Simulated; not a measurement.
**Reading a saddle point**

A first-order saddle point of C$_{2}$H$_{5}$ClO, closed shell, PBE0-D4/def2-TZVP, with one imaginary mode of 1849i cm⁻¹:

O1  (-0.172, -1.399, -0.534)
C2  (-0.010, 0.360, -0.626)
H3  (-1.022, 0.653, -0.889)
H4  (0.702, 0.395, -1.443)
C5  (0.480, 0.530, 0.694)
Cl6  (-0.652, 1.149, 1.894)
H7  (1.484, 0.903, 0.844)
H8  (0.284, -0.938, 0.458)
H9  (-1.096, -1.654, -0.398)
(Å)

Basis: def2-TZVPP and def2-QZVPP; cores frozen in the correlated methods. Extrapolation: Hartree–Fock as exp(−7.88 √X), correlation as X^−2.97.

**Question.** Which contacts change along the imaginary mode, and what lies on either side? (A judgement: the text doesn't fix the answer.)

**Answer.** Computed: The step is C₂H₅ClO (OCCCl) → C₂H₃Cl (C=CCl) + H₂O, with the molecules in contact on both sides. Shortening one way: O1–H8; lengthening the same way: O1–C2, C5–H8.
```tsv
pair	one side (Å)	saddle (Å)	other side (Å)
O1–H8	2.68	1.18	0.96
O1–C2	1.40	1.77	3.41
C5–H8	1.09	1.50	2.64
```

**Question.** Which side is lower, and how far does the saddle lie above each? (To be estimated.)

**Answer.** Computed: The side with O1–C2, C5–H8 short is lower by 12.02 kcal/mol; the saddle lies 73.65 kcal/mol above it and 61.63 kcal/mol above the other (CCSD(T) at an estimated basis limit (MP2 extrapolated from triple and quadruple zeta, plus CCSD(T) − MP2 in triple zeta); electronic energies).

No T1 diagnostic of these runs exceeds 0.017.

For scale, one of the runs: CCSD(T)/def2-TZVPP, 205 basis functions, launched by `dft run in.yaml --threads 4 --pin off --events-out ev --progress --plain --max-ram 9574MiB`. The run took 16 s on 4 CPU threads of an Intel Xeon 6975P-C (shared host), with 2.9 GiB of host memory at its peak.
